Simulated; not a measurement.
Job for the program: R-BHLYP/def2-TZVPPD on CH3NO (SMILES NC=O). Files ending in .json are basis or fitting sets from the Basis Set Exchange.

Input:
```yaml
crystal:
  periodic: [false, false, false]
  atoms:
    - {symbol: N, position_ang: [-1.09438581, -0.41701169, 0.19488816]}
    - {symbol: C, position_ang: [0.17476864, -0.31409176, -0.25772230]}
    - {symbol: O, position_ang: [1.15684880, -0.19003412, 0.44470138]}
    - {symbol: H, position_ang: [-1.26773666, -0.38533571, 1.19083245]}
    - {symbol: H, position_ang: [-1.86450114, -0.51025516, -0.44307836]}
    - {symbol: H, position_ang: [0.24062549, -0.35618308, -1.36008606]}
basis:
  gaussian:
    orbitals: def2-TZVPPD.json
hamiltonian:
  xc: {name: BHLYP}
scf: {lower_state_search: off}
```

The log:

```
WARN dft: RAYON_NUM_THREADS=1 ignored (pool sized by the plan → 1); use --threads N
Functional definition: BHLYP
these checks for a lower state are left out or cut short: stability, starts, cluster_reference, orbital_swaps, neighbouring_geometries, increment
integrals: 0.05 GiB planned
806 factors; their error is unknown
mean field: 0.59 GiB planned
mean field evaluation 1: about -4617.7017 eV, gradient 5.2e1 eV
mean field evaluation 2: about -4615.8380 eV, gradient 6.2e1 eV
mean field evaluation 4: about -4622.4665 eV, gradient 2.8e0 eV
mean field evaluation 8: about -4622.4816 eV, gradient 5.1e-2 eV
mean field evaluation 16: about -4622.5174 eV, gradient 5.7e-6 eV
mean field -4622.51738268 eV, -169.8743805587 hartree, gradient 5.7e-6 eV, S^2 0.000000; 0 other end points of the search recorded, 0 dependent functions left out
reference -4622.51753568 eV, -169.8743861811 hartree; 12, 12 occupied and 153, 153 virtual orbitals, 806 factors
Total energy: -4622.51753568 eV, -169.8743861811 hartree
Checks for a lower state left out: stability, starts, cluster_reference, orbital_swaps, neighbouring_geometries, increment
```

Self-consistency was reached.

Cost: about 1.6 core-seconds (a rough figure).
